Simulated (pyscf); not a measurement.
## Four-centre exchange: `[OH][SiH]([OH])[OH]` + `[OH2]` -> `[OH][SiH]([OH])[OH]` + `[OH2]`

Gas phase, singlet surface, charge 0. Bonds broken: O1–H10, H5–O9. Bonds formed: O1–H5, O9–H10. Optimised with ωB97X-D3(BJ)/def2-SVP in PySCF.

Transition state (Å):

```xyz
11

O      0.4144     0.3892    -0.3844
Si    -0.6206     1.5920    -0.7551
O     -1.3610     2.1687     0.6174
O     -1.8876     1.0895    -1.7179
H      1.4264     0.2207     0.5586
H      0.1331     2.6742    -1.4462
H     -2.2927     2.3848     0.5088
H     -1.6534     0.7480    -2.5860
O      1.3490    -0.5623     1.3558
H      0.4452    -0.5016     0.6996
H      1.8610    -1.3220     1.0391
```

One imaginary mode, 1820i cm⁻¹; descent along it reached the two sides named, in the forms told below.

| bond | change | reactant side (Å) | saddle | product side |
|---|---|---|---|---|
| O1–H10 | breaks | 0.981 | 1.403 | 2.7 |
| H5–O9 | breaks | 0.975 | 1.120 | 1.834 |
| O1–H5 | forms | 2.7 | 1.393 | 0.982 |
| O9–H10 | forms | 1.828 | 1.119 | 0.976 |

Electronic energies relative to the separated reactants (kcal/mol):

```
level                   barrier  reaction energy  reverse barrier
----------------------  -------  ---------------  ---------------
ωB97X-D3(BJ)/def2-TZVP     37.9              0.0             37.9
PBE/def2-TZVP              30.1              0.0             30.1
r²SCAN/def2-TZVP           33.0              0.0             33.0
B3LYP-D3(BJ)/def2-TZVP     35.8              0.0             35.8
PBE0-D3(BJ)/def2-TZVP      34.3              0.0             34.3
M06-2X/def2-TZVP           36.5              0.0             36.5
ωB97M-D3(BJ)/def2-TZVP     36.9              0.0             36.9
HF/def2-TZVP               55.9              0.0             55.9
```

With ωB97M-D3(BJ)/def2-TZVP energies and thermal terms (ideal gas, 1 atm, RRHO with modes under 100 cm⁻¹ raised to 100, one conformer, R ln 2 for chiral ones without a mode under 150 cm⁻¹), in kcal/mol:

```tsv
T (K)	ΔH‡	ΔG‡	ΔH	ΔG
298	35.2	45.5	0.0	0.0
600	35.0	56.0	0.0	0.0
900	35.4	66.4	0.0	0.0
1200	36.1	76.7	0.0	0.0
```

On the reactant side the descent ends in a bound adduct (not fully relaxed), 9.4 kcal/mol under the separated species and 47.2 kcal/mol under the saddle at ωB97X-D3(BJ)/def2-TZVP. On the product side the descent ends in a bound adduct (not fully relaxed), 8.5 kcal/mol under the separated species and 46.4 kcal/mol under the saddle at ωB97X-D3(BJ)/def2-TZVP. The same reactants have a lower exit, to HO–Si(OH)(OH)–OH + H₂ (barrier +29.4 kcal/mol at ωB97M-D3(BJ)/def2-TZVP, against +36.9 kcal/mol here). This is the saddle that the search found; another between the same sides may lie lower.
